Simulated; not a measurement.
Zero-point energy: B3LYP/6-31G* against CCSD(T) for 16 period-2 species (kcal/mol; each level at its own relaxed geometries; where no basis is named, def2-TZVP; correlated levels with the program's default frozen cores; DFT functionals carry a dispersion term only where D3 is named; B3LYP without a tag has the VWN-RPA local term).

```json
[
 {"species": "iminoborane, singlet", "quantity": "harmonic zero-point energy", "B3LYP/6-31G*": "15.91", "CCSD(T)": "15.53", "B3LYP/6-31G* − CCSD(T)": "+0.38"},
 {"species": "[BH3N]+, singlet", "quantity": "harmonic zero-point energy", "B3LYP/6-31G*": "22.76", "CCSD(T)": "22.57", "B3LYP/6-31G* − CCSD(T)": "+0.19"},
 {"species": "hydronium, singlet", "quantity": "harmonic zero-point energy", "B3LYP/6-31G*": "21.53", "CCSD(T)": "21.72", "B3LYP/6-31G* − CCSD(T)": "-0.19"},
 {"species": "methane, singlet", "quantity": "harmonic zero-point energy", "B3LYP/6-31G*": "28.38", "CCSD(T)": "28.14", "B3LYP/6-31G* − CCSD(T)": "+0.24"},
 {"species": "CHF, singlet", "quantity": "harmonic zero-point energy", "B3LYP/6-31G*": "7.76", "CCSD(T)": "7.79", "B3LYP/6-31G* − CCSD(T)": "-0.03"},
 {"species": "hydrogen cyanide, singlet", "quantity": "harmonic zero-point energy", "B3LYP/6-31G*": "10.33", "CCSD(T)": "10.01", "B3LYP/6-31G* − CCSD(T)": "+0.32"},
 {"species": "formaldehyde, singlet", "quantity": "harmonic zero-point energy", "B3LYP/6-31G*": "16.83", "CCSD(T)": "16.70", "B3LYP/6-31G* − CCSD(T)": "+0.13"},
 {"species": "CF2, singlet", "quantity": "harmonic zero-point energy", "B3LYP/6-31G*": "4.36", "CCSD(T)": "4.40", "B3LYP/6-31G* − CCSD(T)": "-0.04"},
 {"species": "CH3F, singlet", "quantity": "harmonic zero-point energy", "B3LYP/6-31G*": "24.79", "CCSD(T)": "24.79", "B3LYP/6-31G* − CCSD(T)": "0.00"},
 {"species": "[CH2N]+, singlet", "quantity": "harmonic zero-point energy", "B3LYP/6-31G*": "17.56", "CCSD(T)": "17.19", "B3LYP/6-31G* − CCSD(T)": "+0.37"},
 {"species": "C2H4, singlet", "quantity": "harmonic zero-point energy", "B3LYP/6-31G*": "32.14", "CCSD(T)": "31.84", "B3LYP/6-31G* − CCSD(T)": "+0.30"},
 {"species": "CH3B, B=C (C2v), singlet", "quantity": "harmonic zero-point energy", "B3LYP/6-31G*": "21.13", "CCSD(T)": "20.85", "B3LYP/6-31G* − CCSD(T)": "+0.29"},
 {"species": "[CH2F]+, singlet", "quantity": "harmonic zero-point energy", "B3LYP/6-31G*": "17.08", "CCSD(T)": "16.99", "B3LYP/6-31G* − CCSD(T)": "+0.08"},
 {"species": "BH2(OH), singlet", "quantity": "harmonic zero-point energy", "B3LYP/6-31G*": "22.32", "CCSD(T)": "22.28", "B3LYP/6-31G* − CCSD(T)": "+0.04"},
 {"species": "hydrogen peroxide, singlet", "quantity": "harmonic zero-point energy", "B3LYP/6-31G*": "16.48", "CCSD(T)": "16.48", "B3LYP/6-31G* − CCSD(T)": "0.00"},
 {"species": "BH2F, singlet", "quantity": "harmonic zero-point energy", "B3LYP/6-31G*": "14.41", "CCSD(T)": "14.28", "B3LYP/6-31G* − CCSD(T)": "+0.13"}
]
```

Over these rows B3LYP/6-31G* lies above CCSD(T) in 11 and below it in 3. Mean signed difference +0.14 kcal/mol (median +0.13), mean absolute 0.17 kcal/mol. Range: -0.19 (hydronium, singlet) to +0.38 (iminoborane, singlet); the mean absolute value is 0.9 % of the mean CCSD(T) value.

CCSD(T) is a level with limits of its own, so these are differences from it and not errors. How the rows were picked: each rests on the lowest structure that CCSD(T) found for a species, here main-group singlets alone, and only if it has the bonds drawn (isomer and cluster sets apart). 35 such values of this class stand on points that pass the checks (modes over 15 cm⁻¹, clear bonding, no singlet with degenerate open orbitals and, where defined, T1 under 0.022 for singlets or 0.03 for open shells and <S²> within 0.1 of the pure value); d metals and atoms beyond krypton are not taken. For 35 of them B3LYP/6-31G* reaches like points (same bonds, angles within 12°, torsions within 30°, angle sums at three-coordinate atoms within 8°) that pass too. These 16, one a species, are a random draw from those not tabulated elsewhere. Differences are taken before rounding.

CHF, singlet: The multiplicity was held at 1; other spin states were not compared, and one may lie lower.
CHF, singlet, CF2, singlet: The log notes that the restricted HF determinant, a minimum among restricted ones, is lowered by spin polarisation, as is common in HF with low-lying triplets, stretched bonds or diradicals.
